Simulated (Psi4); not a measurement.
**CHFO (SMILES O=CF): DSD-PBEP86/def2-TZVPP (density fitting for correlation)**

What is the vertical ionisation energy of CHFO at DSD-PBEP86/def2-TZVPP (density fitting for correlation)? 

The results are computed with Psi4 1.11.

1 further run of the same task is left out (set aside as unsound or not needed).

## 1. The molecule

CHFO has 4 atoms, charge 0, and is taken as a singlet. As SMILES, `O=CF`. The shape is that of a PBE0-D4/def2-TZVP optimisation.

Bond lengths: O1–C2 1.174 Å, C2–F3 1.336 Å, C2–H4 1.097 Å. Angles: O1–C2–F3 122.9°, O1–C2–H4 127.8°, F3–C2–H4 109.3°.

## 2. The energy at DSD-PBEP86/def2-TZVPP (density fitting for correlation)

The input, chfo.in:

```
memory 2200 MB

molecule m {
  O     -0.889340     0.201180     0.827740
  C     -0.046400     0.067520     0.021620
  F      0.585200    -1.091810    -0.181820
  H      0.350540     0.823120    -0.667550
  symmetry c1
}

set {
  basis                def2-TZVPP
  puream               true
  e_convergence        1e-09
  d_convergence        1e-08
  scf_type             pk
  dft_radial_points    99
  dft_spherical_points 590
  num_frozen_docc      3
}

energy("dsd-pbep86")
```

Run with:

```console
psi4 -i chfo.in -o chfo.out -n 1
```

chfo.out:

```text
Psi4 1.11 release

   => Loading Basis Set <=

    Name: DEF2-TZVPP
    Role: ORBITAL
    Keyword: BASIS

         ---------------------------------------------------------
                                   SCF
                              RKS Reference
                        1 Threads,   2098 MiB Core
         ---------------------------------------------------------

  ==> Geometry <==

    Molecular point group: c1
    Full point group: C1

    Geometry (in Angstrom), charge = 0, multiplicity = 1:

       Center              X                  Y                   Z               Mass
    ------------   -----------------  -----------------  -----------------  -----------------
         O           -0.820371457669     0.532109385469     0.632494495115    15.994914619570
         C            0.022568542331     0.398449385469    -0.173625504885    12.000000000000
         F            0.654168542331    -0.760880614531    -0.377065504885    18.998403162730
         H            0.419508542331     1.154049385469    -0.862795504885     1.007825032230

  Running in c1 symmetry.

  Rotational constants: A =      3.07776  B =      0.39583  C =      0.35072 [cm^-1]
  Rotational constants: A =  92268.87880  B =  11866.67136  C =  10514.41568 [MHz]
  Nuclear repulsion =   67.665503781209736

  Charge       = 0
  Multiplicity = 1
  Electrons    = 24
  Nalpha       = 12
  Nbeta        = 12

  ==> Algorithm <==

  SCF Algorithm Type is PK.
  DIIS enabled.
  MOM disabled.
  Fractional occupation disabled.
  Guess Type is SAD.
  Energy threshold   = 1.00e-09
  Density threshold  = 1.00e-08
  Integral threshold = 1.00e-12

  ==> Primary Basis <==

  Basis Set: DEF2-TZVPP
    Blend: DEF2-TZVPP
    Number of shells: 39
    Number of basis functions: 107
    Number of Cartesian functions: 123
    Spherical Harmonics?: true
    Max angular momentum: 3

  ==> DFT Potential <==

   => LibXC <=

    Version 7.1.2

   => Composite Functional: DSD-PBEP86 <=

    DSD-PBEP86 SCS Double Hybrid XC Functional (not dispersion corrected)

    Deriv               =              1
    GGA                 =           TRUE
    Meta                =          FALSE

    Exchange Hybrid     =           TRUE
    MP2 Hybrid          =           TRUE

   => Exchange Functionals <=

    0.2800     XC_GGA_X_PBE

   => Exact (HF) Exchange <=

    0.7200               HF

   => Correlation Functionals <=

    0.4400     XC_GGA_C_P86

   => MP2 Correlation <=

    MP2 SCS Hybrid      =           TRUE
    MP2 OS Alpha        =       0.510000
    MP2 SS Alpha        =       0.360000

   => LibXC Density Thresholds  <==

    XC_GGA_C_P86:  1.00E-15
    XC_GGA_X_PBE:  1.00E-15

   => Molecular Quadrature <=

    Radial Scheme          =       TREUTLER
    Pruning Scheme         =           NONE
    Nuclear Scheme         =       TREUTLER

    Blocking Scheme        =         OCTREE
    BS radius alpha        =              1
    Pruning alpha          =              1
    Radial Points          =             99
    Spherical Points       =            590
    Total Points           =         225591
    Total Blocks           =           1702
    Max Points             =            256
    Max Functions          =            105
    Weights Tolerance      =       1.00E-15

  ==> Integral Setup <==

  Using in-core PK algorithm.
   Calculation information:
      Number of atoms:                   4
      Number of AO shells:              39
      Number of primitives:             68
      Number of atomic orbitals:       123
      Number of basis functions:       107

      Integral cutoff                 1.00e-12
      Number of threads:                 1

  Performing in-core PK
  Using 33391062 doubles for integral storage.
  We computed 291994 shell quartets total.
  Whereas there are 304590 unique shell quartets.

  ==> DiskJK: Disk-Based J/K Matrices <==

    J tasked:                  Yes
    K tasked:                  Yes
    wK tasked:                  No
    Memory [MiB]:             1000
    Schwarz Cutoff:          1E-12

  Cached 50.0% of DFT collocation blocks in 0.298 [GiB].

  Minimum eigenvalue in the overlap matrix is 6.8005895052E-04.
  Reciprocal condition number of the overlap matrix is 1.1462069065E-04.
    Using symmetric orthogonalization.

  ==> Pre-Iterations <==

  SCF Guess: Superposition of Atomic Densities via on-the-fly atomic UHF (no occupation information).

   -------------------------
    Irrep   Nso     Nmo
   -------------------------
     A        107     107
   -------------------------
    Total     107     107
   -------------------------

  ==> Iterations <==

                        Total Energy        Delta E     RMS |[F,P]|

   @RKS iter SAD:  -212.61023127050584   -2.12610e+02   0.00000e+00
   @RKS iter   1:  -213.14298163763272   -5.32750e-01   4.62516e-03 ADIIS/DIIS
   @RKS iter   2:  -213.13261978277640    1.03619e-02   5.00804e-03 ADIIS/DIIS
   @RKS iter   3:  -213.22785578377199   -9.52360e-02   4.06076e-04 ADIIS/DIIS
   @RKS iter   4:  -213.22851500915220   -6.59225e-04   2.16910e-04 ADIIS/DIIS
   @RKS iter   5:  -213.22871169222762   -1.96683e-04   4.25469e-05 DIIS
   @RKS iter   6:  -213.22873068483216   -1.89926e-05   1.61064e-05 DIIS
   @RKS iter   7:  -213.22873436352168   -3.67869e-06   4.43158e-06 DIIS
   @RKS iter   8:  -213.22873459498098   -2.31459e-07   1.04632e-06 DIIS
   @RKS iter   9:  -213.22873460469168   -9.71070e-09   2.04827e-07 DIIS
   @RKS iter  10:  -213.22873460506656   -3.74882e-10   3.56431e-08 DIIS
   @RKS iter  11:  -213.22873460508166   -1.50919e-11   6.56569e-09 DIIS
  Energy and wave function converged.

  ==> Post-Iterations <==

   Electrons on quadrature grid:
      Ntotal   =   23.9999999598 ; deviation = -4.020e-08

    Orbital Energies [Eh]
    ---------------------

    Doubly Occupied:

       1A    -25.779672     2A    -20.099872     3A    -11.052992
       4A     -1.538298     5A     -1.334324     6A     -0.834931
       7A     -0.725176     8A     -0.661343     9A     -0.659667
      10A     -0.571093    11A     -0.510723    12A     -0.455397

    Virtual:

      13A      0.066257    14A      0.129903    15A      0.171534
      16A      0.198886    17A      0.268779    18A      0.328665
      19A      0.398014    20A      0.481937    21A      0.514035
      22A      0.563512    23A      0.595968    24A      0.641212
      25A      0.664042    26A      0.688457    27A      0.739233
      28A      0.780329    29A      0.874082    30A      0.909916
      31A      0.923474    32A      1.028014    33A      1.076937
      34A      1.094062    35A      1.228337    36A      1.385583
      37A      1.502447    38A      1.505940    39A      1.521609
      40A      1.582714    41A      1.763016    42A      1.849042
      43A      1.981745    44A      2.088412    45A      2.140008
      46A      2.274096    47A      2.324569    48A      2.356076
      49A      2.499367    50A      2.531234    51A      2.597789
      52A      2.717059    53A      2.845497    54A      2.917381
      55A      3.022200    56A      3.032301    57A      3.065010
      58A      3.116868    59A      3.123108    60A      3.258088
      61A      3.269627    62A      3.281008    63A      3.458603
      64A      3.510185    65A      3.580051    66A      3.580717
      67A      3.724152    68A      3.871592    69A      3.907057
      70A      3.914334    71A      3.992244    72A      4.039162
      73A      4.111249    74A      4.454897    75A      4.524950
      76A      4.771699    77A      4.955875    78A      5.075017
      79A      5.244756    80A      5.338970    81A      5.447509
      82A      5.505747    83A      5.902335    84A      6.009948
      85A      6.390925    86A      6.629086    87A      6.695307
      88A      6.743572    89A      6.811900    90A      7.034840
      91A      7.125909    92A      7.167226    93A      7.172731
      94A      7.291933    95A      7.329625    96A      7.458067
      97A      7.563002    98A      7.748792    99A      8.149634
     100A      8.684064   101A      8.779729   102A      9.097688
     103A      9.276573   104A      9.337501   105A     24.012154
     106A     44.681349   107A     58.121590

    Final Occupation by Irrep:
              A
    DOCC [    12 ]
    NA   [    12 ]
    NB   [    12 ]

  @RKS Final Energy:  -213.22873460508166

   => Energetics <=

    Nuclear Repulsion Energy =             67.6655037812097362
    One-Electron Energy =                -428.2980997562375478
    Two-Electron Energy =                 154.4634711099460276
    DFT Exchange-Correlation Energy =      -7.0596097399998738
    Empirical Dispersion Energy =           0.0000000000000000
    VV10 Nonlocal Energy =                  0.0000000000000000
    Total Energy =                       -213.2287346050816552

Computation Completed

Properties will be evaluated at   0.000000,   0.000000,   0.000000 [a0]

Properties computed using the SCF density matrix

 Multipole Moments:

 ------------------------------------------------------------------------------------
     Multipole            Electronic (a.u.)      Nuclear  (a.u.)        Total (a.u.)
 ------------------------------------------------------------------------------------

 L = 1.  Multiply by 2.5417464519 to convert [e a0] to [Debye]
 Dipole X            :          0.6937548           -0.2277781            0.4659767
 Dipole Y            :         -1.3494182            1.8022228            0.4528046
 Dipole Z            :         -0.1947141           -0.4500990           -0.6448130
 Magnitude           :                                                    0.9153961

 ------------------------------------------------------------------------------------

	total time  =          8 seconds =       0.13 minutes

   => Loading Basis Set <=

    Name: (DEF2-TZVPP AUX)
    Role: RIFIT
    Keyword: DF_BASIS_MP2

	 --------------------------------------------------------
	                          DF-MP2
	      2nd-Order Density-Fitted Moller-Plesset Theory
	              RMP2 Wavefunction,   1 Threads

	 --------------------------------------------------------

   => Auxiliary Basis Set <=

  Basis Set: (DEF2-TZVPP AUX)
    Blend: DEF2-TZVPP-RI
    Number of shells: 76
    Number of basis functions: 258
    Number of Cartesian functions: 320
    Spherical Harmonics?: true
    Max angular momentum: 4

	 --------------------------------------------------------
	                 NBF =   107, NAUX =   258
	 --------------------------------------------------------
	   CLASS    FOCC     OCC    AOCC    AVIR     VIR    FVIR
	   PAIRS       3      12       9      95      95       0
	 --------------------------------------------------------

	-----------------------------------------------------------
	 ==================> DF-MP2 Energies <====================
	-----------------------------------------------------------
	 Reference Energy          =    -213.2287346050816552 [Eh]
	 Singles Energy            =      -0.0000000000000000 [Eh]
	 Same-Spin Energy          =      -0.1839134410130000 [Eh]
	 Opposite-Spin Energy      =      -0.5204492617970968 [Eh]
	 Correlation Energy        =      -0.7043627028100968 [Eh]
	 Total Energy              =    -213.9330973078917566 [Eh]
	-----------------------------------------------------------
	 ================> DF-SCS-MP2 Energies <==================
	-----------------------------------------------------------
	 SCS Same-Spin Scale       =       0.3600000000000000 [-]
	 SCS Opposite-Spin Scale   =       0.5100000000000000 [-]
	 SCS Same-Spin Energy      =      -0.0662088387646800 [Eh]
	 SCS Opposite-Spin Energy  =      -0.2654291235165194 [Eh]
	 SCS Correlation Energy    =      -0.6858435944941829 [Eh]
	 SCS Total Energy          =    -213.9145781995758284 [Eh]
	-----------------------------------------------------------

    DSD-PBEP86 Energy Summary
    -------------------------
    DFT Reference Energy                  =  -213.2287346050816552
    Scaled MP2 Correlation                =    -0.3316379622811993
    @Final double-hybrid DFT total energy =  -213.5603725673628617

	total time  =          0 seconds =       0.00 minutes

    Psi4 run time: 0:00:07.56
```

Wall time 8.7 s (1 thread of Intel Xeon 6975P-C (Granite Rapids), shared host); peak memory 0.77 GiB.

(Continued in part 2 of 2.)
